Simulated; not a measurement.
in.yaml

```yaml
crystal:
  periodic: [false, false, false]
  atoms:
    - {symbol: Si, position_ang: [0.000000, 0.000000, 1.637869]}
    - {symbol: Al, position_ang: [0.000000, 0.000000, -1.519952]}
    - {symbol: H, position_ang: [0.000000, 1.842571, -2.475212]}
    - {symbol: H, position_ang: [0.000000, -1.842571, -2.475212]}
basis:
  gaussian: {orbitals: 6-31G}
magnetization: {spin_polarized: false, initial_magnetization: 3}
correlation: {method: sc_nevpt2, electrons: all, active_space: {window: {electrons: 3, orbitals: 8}}}
frozen_core: true
output: {forces: true}
```

```sh
$ dft run in.yaml --threads 1 --pin off --events-out ev --progress --plain --max-ram 2393MiB
```

**Question.** What does the program do with this input?

**Answer.** Refused. The input was made wrong on purpose (unknown input key), so the run isn't a sound calculation of what was asked.
```
Error: YAML parse error: error: line 12 column 1: unknown field `frozen_core`, expected one of crystal, accuracy, basis, kpoints, hamiltonian, magnetization, projection, total_charge, correlation, batch, efield, external_charges, scf, relax, neb, saddle, md, ramp, phonons, dielectric, real_time, elastic, magnetic_configurations, gw, evaluate, workflow, output, checkpoint, execution
  --> <input>:12:1
   |
10 | magnetization: {spin_polarized: false, initial_magnetization: 3}
11 | correlation: {method: sc_nevpt2, electrons: all, active_space: {w…
12 | frozen_core: true
   | ^ unknown field `frozen_core`, expected one of crystal, accuracy, basis, kpoints, hamiltonian, magnetization, projection, total_charge, correlation, batch, efield, external_charges, scf, relax, neb, saddle, md, ramp, phonons, dielectric, real_time, elastic, magnetic_configurations, gw, evaluate, workflow, output, checkpoint, execution
13 | output: {forces: true}
   |
```

The run behind this (4 atoms in its input) lasted 0.03 s of wall time on one thread of Arm Neoverse N1. The host was shared with other jobs. The program was a development build.
